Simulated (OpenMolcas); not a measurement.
**doublet CHP+ at 6 levels**

We compute a comparison of 6 runs (UHF/STO-3G, U-r2SCAN/STO-3G, UM06-2X/STO-3G, UPBE0/STO-3G, USVWN5/STO-3G, ROMP2/STO-3G) of doublet CHP+. 

Program for the calculation: OpenMolcas 26.06.

## (1) The structure to begin with

CHP+ has 3 atoms, charge +1, and is taken as a doublet. SMILES of the parent species: `C#P`. The shape comes from GFN2-xTB, which is rough for such elements, and wasn't checked as a minimum. That shape belongs to the parent species and isn't relaxed for this state.

Bond lengths: C1–P2 1.547 Å, C1–H3 1.056 Å. Angles: P2–C1–H3 179.7°.

## (2) A single-point energy at UHF/STO-3G (run 1)

Contents of geom.xyz:

```xyz
3

C     -0.137100     0.059840    -0.066440
P      1.149220    -0.512680     0.574210
H     -1.012120     0.452840    -0.507770
```

Contents of test.input:

```
&GATEWAY
BasLib = $CurrDir
Coord = geom.xyz
Basis = STO-3G
Group = NoSym
&SEWARD
&SCF
UHF
Charge = 1
Spin = 2
Thresholds = 1e-10 1e-07 1e-07 1e-05
PrOrbitals = 1 1
```

The basis set STO-3G is read from a file made from the Basis Set Exchange's data (not shown).

Launch:

```bash
$ export MOLCAS_MEM=1860
$ pymolcas test.input > test.log
```

The log of the run:

```text
--- Start Module: gateway ---

                                              &GATEWAY

                       available to each process: 1.9 GB of memory, 1 thread

 Basis Set     1 Label: C.STO-3G
 Basis set is read from library:.
 basistype.tbl is not found

 Basis Set     2 Label: P.STO-3G
 Basis set is read from library:.
 basistype.tbl is not found

 Basis Set     3 Label: H.STO-3G
 Basis set is read from library:.
 basistype.tbl is not found

++    Symmetry information:
      ---------------------

                    Character Table for C1

                             E
                    a        1  x, y, xy, Rz, z, xz, Ry, yz, Rx, I
--

++    Basis set information:
      ----------------------

      Basis set label: C.STO-3G.........

[... 163 lines left out ...]
++ Convergence information
[... 44 lines left out ...]
       Convergence after  39 Iterations
[... 4 lines left out ...]
 *                                                       Final Results                                                       *
[... 92 lines left out ...]
      Dipole Moment (debye):
[... 13 lines left out ...]
--- Stop Module: scf /rc=_RC_ALL_IS_WELL_ ---
--- Module scf spent 1 second ---

.##################.
.# Happy landing! #.
.##################.

    Timing: Wall=1.82 User=1.45 System=0.36
```

Run time: 2 s. Hardware: 1 thread of Arm Neoverse V2, shared host; peak memory 0.37 GiB.

## (3) A single-point energy at U-r2SCAN/STO-3G (run 2)

geom.xyz is that of step 2.

Contents of test.inp:

```
* CHP Kohn-Sham DFT

&GATEWAY
  BasLib = $CurrDir
  Coord = geom.xyz
  Basis = STO-3G
  Group = NoSym

&SEWARD
  GridInput
  Grid=UltraFine
  End of Grid

&SCF
  UHF
  Charge = 1
  Spin = 2
  KSDFT = 2
  1.0 MGGA_X_R2SCAN
  1.0 MGGA_C_R2SCAN
  Thresholds = 1e-10 1e-07 1e-07 1e-05
  PrOrbitals = 1 1
```

The basis set STO-3G is read from a file made from the Basis Set Exchange's data (not shown).

Launch:

```bash
$ export MOLCAS_MEM=1860
$ pymolcas test.inp > test.log
```

The log of the run:

```text
--- Start Module: gateway ---

                                              &GATEWAY

                       available to each process: 1.9 GB of memory, 1 thread

 Basis Set     1 Label: C.STO-3G
 Basis set is read from library:.
 basistype.tbl is not found

 Basis Set     2 Label: P.STO-3G
 Basis set is read from library:.
 basistype.tbl is not found

 Basis Set     3 Label: H.STO-3G
 Basis set is read from library:.
 basistype.tbl is not found

++    Symmetry information:
      ---------------------

                    Character Table for C1

                             E
                    a        1  x, y, xy, Rz, z, xz, Ry, yz, Rx, I
--

++    Basis set information:
      ----------------------

      Basis set label: C.STO-3G.........

[... 182 lines left out ...]
++ Convergence information
[... 25 lines left out ...]
       Convergence after  23 Iterations
[... 4 lines left out ...]
 *                                                       Final Results                                                       *
[... 92 lines left out ...]
      Dipole Moment (debye):
[... 13 lines left out ...]
--- Stop Module: scf /rc=_RC_ALL_IS_WELL_ ---
--- Module scf spent 5 seconds ---

.##################.
.# Happy landing! #.
.##################.

    Timing: Wall=6.65 User=5.74 System=0.89
```

Run time: 6.9 s. Hardware: 1 thread of Arm Neoverse V2, shared host; peak memory 0.37 GiB.

Runs 3 to 5 aren't shown in full; the table further down has their settings and results.

## (4) A single-point energy at ROMP2/STO-3G (run 6)

geom.xyz is that of step 3.

Contents of test.input:

```
&GATEWAY
  BasLib=$CurrDir
  Coord=geom.xyz
  Basis=STO-3G
  Group=NoSym

&SEWARD

&SCF
  UHF
  Charge=1
  Spin=2
  Thresholds=1e-10 1e-07 1e-07 1e-05
  PrOrbitals=1 1

&RASSCF
  FileOrb=$Project.UnaOrb
  Spin=2
  Nactel=1 0 0
  Inactive=10
  Ras2=1
  OutOrbitals=Canonical
  OrbListing=Nothing

&CASPT2
  IPEA=0.0
  Frozen=6
```

The basis set STO-3G is read from a file made from the Basis Set Exchange's data (not shown).

Launch:

```bash
$ export MOLCAS_MEM=1860
$ pymolcas test.input > test.log
```

The log of the run:

```text
--- Start Module: gateway ---

                                              &GATEWAY

                       available to each process: 1.9 GB of memory, 1 thread

 Basis Set     1 Label: C.STO-3G
 Basis set is read from library:.
 basistype.tbl is not found

 Basis Set     2 Label: P.STO-3G
 Basis set is read from library:.
 basistype.tbl is not found

 Basis Set     3 Label: H.STO-3G
 Basis set is read from library:.
 basistype.tbl is not found

++    Symmetry information:
      ---------------------

                    Character Table for C1

                             E
                    a        1  x, y, xy, Rz, z, xz, Ry, yz, Rx, I
--

++    Basis set information:
      ----------------------

      Basis set label: C.STO-3G.........

[... 164 lines left out ...]
                               UHF SCF        iterations: Energy and convergence statistics
[... 141 lines left out ...]
      Dipole Moment (debye):
[... 121 lines left out ...]
      Note: transformation to natural orbitals
[... 11 lines left out ...]
      *                                                    Final results                                                     *
[... 20 lines left out ...]
      Von Neumann Entropy (Root   1) =  0.50000
[... 112 lines left out ...]
      Imaginary shift                            0.00
[... 47 lines left out ...]
      Reference weight:           0.92187
[... 17 lines left out ...]
   (Skipping property calculation,
    use PROP keyword to activate)
--

  Total CASPT2 energies:
::    CASPT2 Root  1     Total energy:   -374.66198100

  A NEW JOBIPH FILE NAMED 'JOBMIX' IS PREPARED.
********************************************************************************
--- Stop Module: caspt2 /rc=_RC_ALL_IS_WELL_ ---

.##################.
.# Happy landing! #.
.##################.

    Timing: Wall=2.49 User=1.99 System=0.49
```

Run time: 2.7 s. Hardware: 1 thread of Arm Neoverse V2, shared host; peak memory 0.37 GiB.

## (5) The series

```
run            level  integration grid  frozen core orbitals  energy (Eh)  HOMO energy (eV)  LUMO energy (eV)   ⟨S²⟩  wall time
  1       UHF/STO-3G                 –                     –  -374.556639            -17.42             -6.67  1.152        2 s
  2  U-r2SCAN/STO-3G         UltraFine                     –  -375.284898            -14.03            -13.01  0.753      6.9 s
  3   UM06-2X/STO-3G         UltraFine                     –  -375.331919            -15.89            -10.67  0.754      6.6 s
  4     UPBE0/STO-3G         UltraFine                     –  -375.153169            -14.94            -12.05  0.754      5.1 s
  5    USVWN5/STO-3G         UltraFine                     –  -373.663447            -13.83            -13.82  0.752      5.4 s
  6     ROMP2/STO-3G                 –                     6  -374.661981                 –                 –      –      2.7 s
```

## (6) Outcome

| quantity | value |
| --- | --- |
| run 6: total energy | -374.66198 Eh |

What this shows: Totals of different functionals can't be ranked against each other. Spin contamination: run 1 ⟨S²⟩ = 1.15. All runs together took 29 s, the longest 6.9 s.
